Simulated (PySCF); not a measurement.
**Complexes of fluoromethane**

Gas-phase complexes of fluoromethane, each in one structure from a short search with a few starts, optimised by PBE0-D3(BJ)/def2-SVPD or PBE0-D3(BJ)/def2-TZVPD; other ways of binding may lie lower. Energies in kcal/mol, wB97M-D3(BJ)/def2-TZVPD, counterpoise-corrected (PySCF): interaction is complex less parts frozen as they stand in it, binding adds what it costs to deform them. Contacts are written partner···fluoromethane; electrostatic, Pauli and orbital are terms of the uncorrected same energy, whose rest is dispersion or correlation.

Frequency runs check only 3 of the 6 structures; an imaginary mode is left, so that the point isn't a minimum, in the complex with carbon disulfide (57i cm⁻¹). 1 further partner within 0.25 kcal/mol of a listed one is not ranked.

Question: Order these partners of fluoromethane by binding energy, strongest first: methyllithium, carbonyl sulfide, methylamine, dinitrogen, carbon disulfide, MgCl2.

Answer: MgCl2 (-16.3), methyllithium (-13.5), methylamine (-2.5), carbonyl sulfide (-1.6), carbon disulfide (-1.3), dinitrogen (-0.7).
```json
{"partner": "MgCl2", "contact": "Mg···F", "distance (Å)": "2.03", "binding": "-16.3", "interaction": "-20.0", "electrostatic": "-27.9", "Pauli": "22.4", "orbital": "-13.1"}
{"partner": "methyllithium", "contact": "Li···F", "distance (Å)": "1.88", "binding": "-13.5", "interaction": "-13.9", "electrostatic": "-19.2", "Pauli": "13.2", "orbital": "-6.7"}
{"partner": "methylamine", "contact": "N···H", "distance (Å)": "2.45", "binding": "-2.5", "interaction": "-2.5", "electrostatic": "-3.6", "Pauli": "3.4", "orbital": "-1.2"}
{"partner": "carbonyl sulfide", "contact": "C···F", "distance (Å)": "3.04", "binding": "-1.6", "interaction": "-1.5", "electrostatic": "-1.7", "Pauli": "1.5", "orbital": "-0.4"}
{"partner": "carbon disulfide", "contact": "S···H", "distance (Å)": "3.24", "binding": "-1.3", "interaction": "-1.3", "electrostatic": "-0.8", "Pauli": "1.2", "orbital": "-0.4"}
{"partner": "dinitrogen", "contact": "N···H", "distance (Å)": "2.92", "binding": "-0.7", "interaction": "-0.7", "electrostatic": "-0.5", "Pauli": "0.5", "orbital": "-0.2"}
```

Timing: 10 timed runs behind this (inputs of 7 to 12 atoms) needed 13 s to 7.6 min of wall time each (median 55 s), on one thread of various AMD EPYC, Arm Neoverse and Intel Xeon processors. The hosts were shared with other jobs, which can slow a run.
